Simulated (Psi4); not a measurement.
# SiH3 (SMILES [SiH3]) at UCCSD/cc-pVTZ, part 2 of 2

Psi4 1.11.

## 3. The distorted shape

h3si.xyz

```xyz
4
H3Si
Si     0.449142     0.385566    -0.231285
H      0.714512     1.077766     1.056645
H     -0.224040    -1.401650     0.060130
H     -0.473528     1.175716    -1.087245
```

h3si_ase.py

```python
import numpy as np
from ase.calculators.psi4 import Psi4
from ase.io import read

atoms = read('h3si.xyz')
calc = Psi4(atoms=atoms, method='ccsd', basis='cc-pVTZ', memory='1600MB', num_threads=1, charge=0, multiplicity=2, label='h3si', reference='uhf')
calc.psi4.set_options({'puream': True, 'e_convergence': 1e-09, 'd_convergence': 1e-08, 'scf_type': 'pk', 'num_frozen_docc': 5, 'maxiter': 100})
atoms.calc = calc

print(f'energy: {atoms.get_potential_energy():.6f} eV')
```

Command:

```sh
$ python h3si_ase.py
```

h3si.dat:

```text
=> Loading Basis Set <=

    Name: CC-PVTZ
    Role: ORBITAL
    Keyword: BASIS

         ---------------------------------------------------------
                                   SCF
                              UHF Reference
                        1 Threads,   1525 MiB Core
         ---------------------------------------------------------

  ==> Geometry <==

    Molecular point group: c1
    Full point group: C1

    Geometry (in Angstrom), charge = 0, multiplicity = 2:

       Center              X                  Y                   Z               Mass
    ------------   -----------------  -----------------  -----------------  -----------------
         SI           0.043254054592     0.009911213085    -0.023517292441    27.976926534650
         H            0.308624054592     0.702111213085     1.264412707559     1.007825032230
         H           -0.629927945408    -1.777304786915     0.267897707559     1.007825032230
         H           -0.879415945408     0.800061213085    -0.879477292441     1.007825032230

  Running in c1 symmetry.

  Rotational constants: A =      4.59831  B =      3.30395  C =      2.24750 [cm^-1]
  Rotational constants: A = 137853.77212  B =  99049.79277  C =  67378.44154 [MHz]
  Nuclear repulsion =   14.394970485098430

  Charge       = 0
  Multiplicity = 2
  Electrons    = 17
  Nalpha       = 9
  Nbeta        = 8

  ==> Algorithm <==

  SCF Algorithm Type is PK.
  DIIS enabled.
  MOM disabled.
  Fractional occupation disabled.
  Guess Type is SAD.
  Energy threshold   = 1.00e-09
  Density threshold  = 1.00e-08
  Integral threshold = 1.00e-12

  ==> Primary Basis <==

  Basis Set: CC-PVTZ
    Blend: CC-PVTZ
    Number of shells: 30
    Number of basis functions: 76
    Number of Cartesian functions: 84
    Spherical Harmonics?: true
    Max angular momentum: 3

  ==> Integral Setup <==

  Using in-core PK algorithm.
   Calculation information:
      Number of atoms:                   4
      Number of AO shells:              30
      Number of primitives:             84
      Number of atomic orbitals:        84
      Number of basis functions:        76

      Integral cutoff                 1.00e-12
      Number of threads:                 1

  Performing in-core PK
  Using 8564402 doubles for integral storage.
  We computed 108170 shell quartets total.
  Whereas there are 108345 unique shell quartets.

  ==> DiskJK: Disk-Based J/K Matrices <==

    J tasked:                  Yes
    K tasked:                  Yes
    wK tasked:                  No
    Memory [MiB]:             1144
    Schwarz Cutoff:          1E-12

  Minimum eigenvalue in the overlap matrix is 3.6525646042E-03.
  Reciprocal condition number of the overlap matrix is 8.0544973628E-04.
    Using symmetric orthogonalization.

  ==> Pre-Iterations <==

  SCF Guess: Superposition of Atomic Densities via on-the-fly atomic UHF (no occupation information).

   -------------------------
    Irrep   Nso     Nmo
   -------------------------
     A         76      76
   -------------------------
    Total      76      76
   -------------------------

  ==> Iterations <==

                        Total Energy        Delta E     RMS |[F,P]|

   @UHF iter SAD:  -289.97657325580059   -2.89977e+02   0.00000e+00
   @UHF iter   1:  -290.57573360044796   -5.99160e-01   1.82881e-03 DIIS/ADIIS
   @UHF iter   2:  -290.59579871063880   -2.00651e-02   6.11528e-04 DIIS/ADIIS
   @UHF iter   3:  -290.59901470614147   -3.21600e-03   2.45095e-04 DIIS/ADIIS
   @UHF iter   4:  -290.59982832081334   -8.13615e-04   6.21177e-05 DIIS
   @UHF iter   5:  -290.59989524660926   -6.69258e-05   2.31563e-05 DIIS
   @UHF iter   6:  -290.59990658126924   -1.13347e-05   1.26127e-05 DIIS
   @UHF iter   7:  -290.59991080848590   -4.22722e-06   7.69332e-06 DIIS
   @UHF iter   8:  -290.59991291865811   -2.11017e-06   5.31283e-06 DIIS
   @UHF iter   9:  -290.59991444247925   -1.52382e-06   3.10353e-06 DIIS
   @UHF iter  10:  -290.59991508089297   -6.38414e-07   1.05114e-06 DIIS
   @UHF iter  11:  -290.59991512086117   -3.99682e-08   3.36300e-07 DIIS
   @UHF iter  12:  -290.59991512329299   -2.43182e-09   9.25534e-08 DIIS
   @UHF iter  13:  -290.59991512342145   -1.28466e-10   2.86503e-08 DIIS
   @UHF iter  14:  -290.59991512343356   -1.21076e-11   8.06513e-09 DIIS
  Energy and wave function converged.

  ==> Post-Iterations <==

   @Spin Contamination Metric:   4.920676391E-03
   @S^2 Expected:                7.500000000E-01
   @S^2 Observed:                7.549206764E-01
   @S   Expected:                5.000000000E-01
   @S   Observed:                5.000000000E-01

    Orbital Energies [Eh]
    ---------------------

    Alpha Occupied:

       1A    -68.821584     2A     -6.165538     3A     -4.277953
       4A     -4.268122     5A     -4.267279     6A     -0.717220
       7A     -0.505002     8A     -0.439666     9A     -0.343633

    Alpha Virtual:

      10A      0.093444    11A      0.143916    12A      0.151942
      13A      0.263200    14A      0.295428    15A      0.315620
      16A      0.320420    17A      0.320501    18A      0.348752
      19A      0.426256    20A      0.435158    21A      0.462410
      22A      0.495361    23A      0.664312    24A      0.731968
      25A      0.799223    26A      0.843716    27A      0.879115
      28A      0.977553    29A      1.056749    30A      1.086641
      31A      1.140727    32A      1.141047    33A      1.167489
      34A      1.170788    35A      1.225031    36A      1.294425
      37A      1.318017    38A      1.398442    39A      1.424150
      40A      1.467750    41A      1.529446    42A      1.579803
      43A      1.611860    44A      1.664826    45A      1.776199
      46A      2.413088    47A      2.526831    48A      2.619595
      49A      2.728325    50A      2.961960    51A      3.125791
      52A      3.450576    53A      3.473295    54A      3.482660
      55A      3.533727    56A      3.555626    57A      3.573487
      58A      3.587461    59A      3.636812    60A      3.693172
      61A      3.808513    62A      3.829090    63A      3.866149
      64A      3.917986    65A      3.989655    66A      4.075581
      67A      4.120021    68A      4.179461    69A      4.226874
      70A      4.258975    71A      4.303568    72A      4.346226
      73A      4.417941    74A      4.609890    75A      4.929110
      76A      5.097265

    Beta Occupied:

       1A    -68.815626     2A     -6.156598     3A     -4.264236
       4A     -4.263844     5A     -4.255328     6A     -0.671227
       7A     -0.495282     8A     -0.420187

    Beta Virtual:

       9A      0.034646    10A      0.114167    11A      0.165192
      12A      0.167560    13A      0.287092    14A      0.298104
      15A      0.330237    16A      0.351835    17A      0.354636
      18A      0.414971    19A      0.449434    20A      0.456099
      21A      0.476812    22A      0.521072    23A      0.677430
      24A      0.743960    25A      0.802978    26A      0.858513
      27A      0.892416    28A      0.988909    29A      1.070365
      30A      1.101173    31A      1.150830    32A      1.163416
      33A      1.194338    34A      1.194808    35A      1.234134
      36A      1.321399    37A      1.338406    38A      1.415343
      39A      1.440845    40A      1.482463    41A      1.543674
      42A      1.592251    43A      1.621672    44A      1.669930
      45A      1.779503    46A      2.456810    47A      2.535924
      48A      2.625175    49A      2.733634    50A      2.967404
      51A      3.131231    52A      3.453191    53A      3.476099
      54A      3.486087    55A      3.538342    56A      3.558634
      57A      3.576730    58A      3.589969    59A      3.639481
      60A      3.696522    61A      3.810850    62A      3.832181
      63A      3.870145    64A      3.920437    65A      3.993106
      66A      4.080705    67A      4.123555    68A      4.182325
      69A      4.230315    70A      4.262210    71A      4.306604
      72A      4.348990    73A      4.420075    74A      4.613903
      75A      4.931081    76A      5.100953

    Final Occupation by Irrep:
              A
    DOCC [     8 ]
    SOCC [     1 ]
    NA   [     9 ]
    NB   [     8 ]

  @UHF Final Energy:  -290.59991512343356

   => Energetics <=

    Nuclear Repulsion Energy =             14.3949704850984297
    One-Electron Energy =                -430.8414473084259271
    Two-Electron Energy =                 125.8465616998938970
    Total Energy =                       -290.5999151234335613

  UHF NO Occupations:
  HONO-2 :    7  A 1.9996839
  HONO-1 :    8  A 1.9980349
  HONO-0 :    9  A 1.0000000
  LUNO+0 :   10  A 0.0019651
  LUNO+1 :   11  A 0.0003161
  LUNO+2 :   12  A 0.0001755
  LUNO+3 :   13  A 0.0000047

Computation Completed

Properties will be evaluated at   0.000000,   0.000000,   0.000000 [a0]

Properties computed using the SCF density matrix

 Multipole Moments:

 ------------------------------------------------------------------------------------
     Multipole            Electronic (a.u.)      Nuclear  (a.u.)        Total (a.u.)
 ------------------------------------------------------------------------------------

 L = 1.  Multiply by 2.5417464519 to convert [e a0] to [Debye]
 Dipole X            :          1.2367527           -1.1246952            0.1120575
 Dipole Y            :          0.5863282           -0.2577121            0.3286161
 Dipole Z            :         -0.6585908            0.6114984           -0.0470924
 Magnitude           :                                                    0.3503756

 ------------------------------------------------------------------------------------

	total time  =          1 seconds =       0.02 minutes
 MINTS: Wrapper to libmints.

   Calculation information:
      Number of threads:                 1
      Number of atoms:                   4
      Number of AO shells:              30
      Number of SO shells:              30
      Number of primitives:             84
      Number of atomic orbitals:        84
      Number of basis functions:        76

      Number of irreps:                  1
      Integral cutoff                 1.00e-12
      Number of functions per irrep: [  76 ]

 OEINTS: Overlap, kinetic, potential, dipole, and quadrupole integrals
         stored in file 35.

      Computing two-electron integrals...done
      Computed 4093006 non-zero two-electron integrals.
        Stored in file 33.

	Wfn Parameters:
	--------------------
	Wavefunction         = CCSD
	Number of irreps     = 1
	Number of MOs        = 76
	Number of active MOs = 71
	AO-Basis             = NONE
	Semicanonical        = false
	Reference            = UHF
	Print Level          = 1

	IRREP	# MOs	# FZDC	# DOCC	# SOCC	# VIRT	# FZVR
	-----	-----	------	------	------	------	------
	 A	   76	    5	    3	    1	    67	    0
	Transforming integrals...
	IWL integrals will be deleted.
	(OO|OO)...
	Presorting SO-basis two-electron integrals.
	Sorting File: SO Ints (nn|nn) nbuckets = 1
	Constructing frozen core operators
	Starting AA/AB first half-transformation.
	Sorting AA/AB half-transformed integrals.
	Starting BB first half-transformation.
	Sorting BB half-transformed integrals.
	First half integral transformation complete.
	Starting AA second half-transformation.
	Starting AB second half-transformation.
	Starting BB second half-transformation.
	Two-electron integral transformation complete.
	(OO|OV)...
	Starting AA second half-transformation.
	Starting AB second half-transformation.
	Starting BB second half-transformation.
	Two-electron integral transformation complete.
	(OO|VV)...
	Starting AA second half-transformation.
	Starting AB second half-transformation.
	Starting BB second half-transformation.
	Two-electron integral transformation complete.
	(OV|OO)...
	Starting AA/AB first half-transformation.
	Sorting AA/AB half-transformed integrals.
	Starting BB first half-transformation.
	Sorting BB half-transformed integrals.
	First half integral transformation complete.
	Starting AA second half-transformation.
	Starting AB second half-transformation.
	Starting BB second half-transformation.
	Two-electron integral transformation complete.
	(OV|OV)...
	Starting AA second half-transformation.
	Starting AB second half-transformation.
	Starting BB second half-transformation.
	Two-electron integral transformation complete.
	(OV|VV)...
	Starting AA second half-transformation.
	Starting AB second half-transformation.
	Starting BB second half-transformation.
	Two-electron integral transformation complete.
	(VV|OO)...
	Starting AA/AB first half-transformation.
	Sorting AA/AB half-transformed integrals.
	Starting BB first half-transformation.
	Sorting BB half-transformed integrals.
	First half integral transformation complete.
	Starting AA second half-transformation.
	Starting AB second half-transformation.
	Starting BB second half-transformation.
	Two-electron integral transformation complete.
	(VV|OV)...
	Starting AA second half-transformation.
	Starting AB second half-transformation.
	Starting BB second half-transformation.
	Two-electron integral transformation complete.
	(VV|VV)...
	Starting AA second half-transformation.
	Starting AB second half-transformation.
	Starting BB second half-transformation.
	Two-electron integral transformation complete.
	Frozen core energy     =   -295.03667109028424

	Size of irrep 0 of <AB|CD> integrals:      4.889 (MW) /     39.108 (MB)
	Total:                                     4.889 (MW) /     39.108 (MB)

	Size of irrep 0 of <ab|cd> integrals:      5.189 (MW) /     41.514 (MB)
	Total:                                     5.189 (MW) /     41.514 (MB)

	Size of irrep 0 of <Ab|Cd> integrals:     20.757 (MW) /    166.057 (MB)
	Total:                                    20.757 (MW) /    166.057 (MB)

	Size of irrep 0 of <IA|BC> integrals:      1.203 (MW) /      9.624 (MB)
	Total:                                     1.203 (MW) /      9.624 (MB)

	Size of irrep 0 of <ia|bc> integrals:      0.943 (MW) /      7.546 (MB)
	Total:                                     0.943 (MW) /      7.546 (MB)

	Size of irrep 0 of <Ia|Bc> integrals:      1.239 (MW) /      9.914 (MB)
	Total:                                     1.239 (MW) /      9.914 (MB)

	Size of irrep 0 of <iA|bC> integrals:      0.916 (MW) /      7.326 (MB)
	Total:                                     0.916 (MW) /      7.326 (MB)

	Size of irrep 0 of tIjAb amplitudes:       0.055 (MW) /      0.437 (MB)
	Total:                                     0.055 (MW) /      0.437 (MB)

	Nuclear Rep. energy          =     14.39497048509843
	SCF energy                   =   -290.59991512343356
	One-electron energy          =    -16.32421243264142
	Two-electron (AA) energy     =      1.55919221445171
	Two-electron (BB) energy     =      0.74353383855138
	Two-electron (AB) energy     =      4.06327186139267
	Two-electron energy          =      6.36599791439576
	Reference energy             =   -290.59991512343146

	total time  =          3 seconds =       0.05 minutes
            **************************
            *                        *
            *        CCENERGY        *
            *                        *
            **************************

    Nuclear Rep. energy (wfn)     =   14.394970485098430
    SCF energy          (wfn)     = -290.599915123433561
    Reference energy    (file100) = -290.599915123431458

    Input parameters:
    -----------------
    Wave function   =     CCSD
    Reference wfn   =     UHF
    Brueckner       =     No
    Memory (Mbytes) =     1600.0
    Maxiter         =    100
    R_Convergence   =     1.0e-07
    E_Convergence   =     1.0e-09
    Restart         =     Yes
    DIIS            =     Yes
    AO Basis        =     NONE
    ABCD            =     NEW
    Cache Level     =     2
    Cache Type      =     LRU
    Print Level     =     1
    Num. of threads =     1
    # Amps to Print =     10
    Print MP2 Amps? =     No
    Analyze T2 Amps =     No
    Print Pair Ener =     No
    Local CC        =     No
    SCS-MP2         =     False
    SCSN-MP2        =     False
    SCS-CCSD        =     False

MP2 correlation energy -0.1175607604073496
                Solving CC Amplitude Equations
                ------------------------------
  Iter             Energy              RMS        T1Diag      D1Diag    New D1Diag    D2Diag
  ----     ---------------------    ---------   ----------  ----------  ----------   --------
     0        -0.117560760407350    0.000e+00    0.000000    0.000000    0.000000    0.000000
     1        -0.137118932245075    6.276e-02    0.011572    0.000000    0.000000    0.000000
     2        -0.146050976699483    2.623e-02    0.019999    0.000000    0.000000    0.000000
     3        -0.146475773859882    7.588e-03    0.023467    0.000000    0.000000    0.000000
     4        -0.146466377305571    2.586e-03    0.024476    0.000000    0.000000    0.000000
     5        -0.146451028722801    1.204e-03    0.024967    0.000000    0.000000    0.000000
     6        -0.146448573191377    5.031e-04    0.025079    0.000000    0.000000    0.000000
     7        -0.146456152418446    2.034e-04    0.025106    0.000000    0.000000    0.000000
     8        -0.146457269093429    7.916e-05    0.025118    0.000000    0.000000    0.000000
     9        -0.146456172817083    2.977e-05    0.025115    0.000000    0.000000    0.000000
    10        -0.146456293689458    1.316e-05    0.025115    0.000000    0.000000    0.000000
    11        -0.146456302744289    5.306e-06    0.025115    0.000000    0.000000    0.000000
    12        -0.146456328499107    2.120e-06    0.025115    0.000000    0.000000    0.000000
    13        -0.146456255494547    1.013e-06    0.025115    0.000000    0.000000    0.000000
    14        -0.146456248084474    4.317e-07    0.025115    0.000000    0.000000    0.000000
    15        -0.146456260826728    2.063e-07    0.025115    0.000000    0.000000    0.000000
    16        -0.146456266512455    8.634e-08    0.025115    0.000000    0.000000    0.000000
    17        -0.146456265960486    3.961e-08    0.025115    0.000000    0.000000    0.000000
    18        -0.146456265359732    2.036e-08    0.025115    0.000000    0.000000    0.000000

    Iterations converged.

    Largest TIA Amplitudes:
              3   0        -0.0251902589
              2   0         0.0241036379
              3   3         0.0184716090
              3   2        -0.0140457391
              1   1        -0.0133774211
              3  11        -0.0129783964
              2   5         0.0099432573
              2   2        -0.0087199138
              3  12         0.0072879090
              2   9         0.0069515470

    Largest Tia Amplitudes:
              0   0         0.0172930043
              2   1        -0.0135305215
              0   3        -0.0115413425
              2   0         0.0114575210
              2  13        -0.0111689021
              1   2        -0.0111656161
              0   1        -0.0097495429
              2  14        -0.0086059969
              0  12        -0.0077227948
              1  11         0.0058797956

    Largest TIJAB Amplitudes:
      3   1   6   2         0.0227325986
      3   2   7   0         0.0205416372
      3   1   6   3        -0.0174762556
      3   2   6   1         0.0173793069
      3   2   7   3        -0.0153060343
      3   1   3   1        -0.0150843020
      3   1   7   1         0.0147807117
      2   1   7   1         0.0139171992
      3   1   8   4         0.0135669016
      3   2   7   5        -0.0134027300

    Largest Tijab Amplitudes:
      2   1   8   2         0.0107454032
      2   1   3   2        -0.0091007224
      2   1   7   3        -0.0086865507
      2   0   8   0        -0.0086281621
      2   0   4   1         0.0086239375
      1   0   5   3        -0.0085669967
      1   0   7   0         0.0075751366
      2   1   5   1         0.0075187269
      2   0   6   1        -0.0075158999
      2   1  11   8         0.0071734732

    Largest TIjAb Amplitudes:
      2   2   0   1         0.0779197031
      3   2   0   1        -0.0489430205
      2   2   0   0        -0.0397792980
      2   2   0  10         0.0322755559
      1   1   2   3        -0.0315399514
      2   2   5   6         0.0306521994
      2   2   9   1         0.0291030327
      2   2  12   1         0.0285939846
      2   2   0  13        -0.0264250687
      1   1   1   2        -0.0261356869

    SCF energy       (wfn)                    = -290.599915123433561
    Reference energy (file100)                = -290.599915123431458

    Opposite-spin MP2 correlation energy      =   -0.103919767983539
    Same-spin MP2 correlation energy          =   -0.013640992423810
    Singles MP2 correlation energy            =   -0.000000000000000
    MP2 correlation energy                    =   -0.117560760407350
      * MP2 total energy                      = -290.717475883838802

    Opposite-spin CCSD correlation energy     =   -0.130662359694515
    Same-spin CCSD correlation energy         =   -0.015793905665217
    Singles CCSD correlation energy           =   -0.000000000000000
    CCSD correlation energy                   =   -0.146456265359732
      * CCSD total energy                     = -290.746371388791204
```

Standard output:

```text
energy: -7911.611747 eV
```

It took 12 s on 1 thread of Intel Xeon 6975P-C (Granite Rapids), shared host; peak memory 0.54 GiB.

## 4. Summary of results

This closing draws on all 2 parts.

At UCCSD/cc-pVTZ, 5 core orbitals frozen:

| quantity | value |
| --- | --- |
| first shape: total energy | -290.78300 Eh |
| first shape: HOMO energy (Hartree–Fock orbitals) (highest over α and β) | -9.18 eV |
| first shape: LUMO energy (Hartree–Fock orbitals) (lowest over α and β) | 1.24 eV |
| first shape: correlation energy (5 core orbitals frozen) | -142.7 mEh |
| first shape: ⟨S²⟩ of the reference determinant | 0.755 |
| first shape: T1 diagnostic | 0.020 |
| distorted shape: total energy | -290.74637 Eh |
| distorted shape: HOMO energy (Hartree–Fock orbitals) (highest over α and β) | -9.35 eV |
| distorted shape: LUMO energy (Hartree–Fock orbitals) (lowest over α and β) | 0.94 eV |
| distorted shape: correlation energy (5 core orbitals frozen) | -146.5 mEh |
| distorted shape: ⟨S²⟩ of the reference determinant | 0.755 |
| distorted shape: T1 diagnostic | 0.025 |
| energy change with the Si1–H3 bond stretched from 1.486 to 1.932 Å | 0.997 eV |

With the Si1–H3 bond stretched from 1.486 to 1.932 Å the energy rises by 1.00 eV (23.0 kcal/mol). The first shape isn't relaxed at this level, so the change isn't measured from a minimum.
